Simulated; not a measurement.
# Reading a saddle point

A first-order saddle point of Si$_{2}$NH$_{9}$, singlet, PBE0-D4/def2-TZVP, with one imaginary mode of 1231i cm⁻¹:

```json
{"atom": "Si1", "x (Å)": "-0.6896", "y (Å)": "-0.1763", "z (Å)": "-0.4516"}
{"atom": "H2", "x (Å)": "1.2081", "y (Å)": "-0.1528", "z (Å)": "-0.9462"}
{"atom": "H3", "x (Å)": "-0.9022", "y (Å)": "-0.8604", "z (Å)": "-1.7486"}
{"atom": "H4", "x (Å)": "-2.0930", "y (Å)": "0.1878", "z (Å)": "-0.0103"}
{"atom": "Si5", "x (Å)": "0.3922", "y (Å)": "-1.2999", "z (Å)": "1.2593"}
{"atom": "H6", "x (Å)": "0.8725", "y (Å)": "1.0018", "z (Å)": "-0.9241"}
{"atom": "N7", "x (Å)": "-0.1205", "y (Å)": "1.5923", "z (Å)": "-0.7062"}
{"atom": "H8", "x (Å)": "1.2855", "y (Å)": "-0.3024", "z (Å)": "1.9150"}
{"atom": "H9", "x (Å)": "-0.4940", "y (Å)": "-1.8642", "z (Å)": "2.3225"}
{"atom": "H10", "x (Å)": "1.2110", "y (Å)": "-2.3959", "z (Å)": "0.6840"}
{"atom": "H11", "x (Å)": "-0.1448", "y (Å)": "2.1969", "z (Å)": "0.1087"}
{"atom": "H12", "x (Å)": "-0.5254", "y (Å)": "2.0730", "z (Å)": "-1.5026"}
```

Program: an electronic-structure code. Basis: def2-TZVPP and def2-QZVPP. Cores are frozen in the correlated methods. Extrapolation: Hartree–Fock as exp(−7.88 √X), correlation as X^−2.97.

Which contacts change along the imaginary mode, and what lies on either side? (Judge from chemistry; the calculation decides.)

The calculation gives: The step is Si₂H₆ ([SiH3][SiH3]) + NH₃ → Si₂NH₇ ([NH2][SiH2][SiH3]) + H₂, with the molecules in contact on both sides. Shortening one way: Si1–N7, H2–H6; lengthening the same way: Si1–H2, H6–N7.
```
  pair  one side (Å)  saddle (Å)  other side (Å)
Si1–N7          3.13        1.88            1.73
 H2–H6          3.25        1.20            0.75
Si1–H2          1.48        1.96            4.28
 H6–N7          1.01        1.18            2.72
```

Which side is lower, and how far does the saddle lie above each? (An estimate is asked for; the value comes from the calculation.)

By the calculation: The side with Si1–N7, H2–H6 short is lower by 11.9 kJ/mol; the saddle lies 196.6 kJ/mol above it and 184.7 kJ/mol above the other (CCSD(T) at an estimated basis limit (MP2 extrapolated from triple and quadruple zeta, plus CCSD(T) − MP2 in triple zeta); electronic energies).

No T1 diagnostic of these runs exceeds 0.013.

Labels in which every atom is bracketed show which atoms are joined, not bond orders.

For scale, one of the runs: CCSD(T)/def2-TZVPP, 241 basis functions (an equivalent command: `dft run in.yaml --threads 4`). The run took 110 s on 4 CPU threads (shared host), with 4.3 GiB of host memory at its peak.
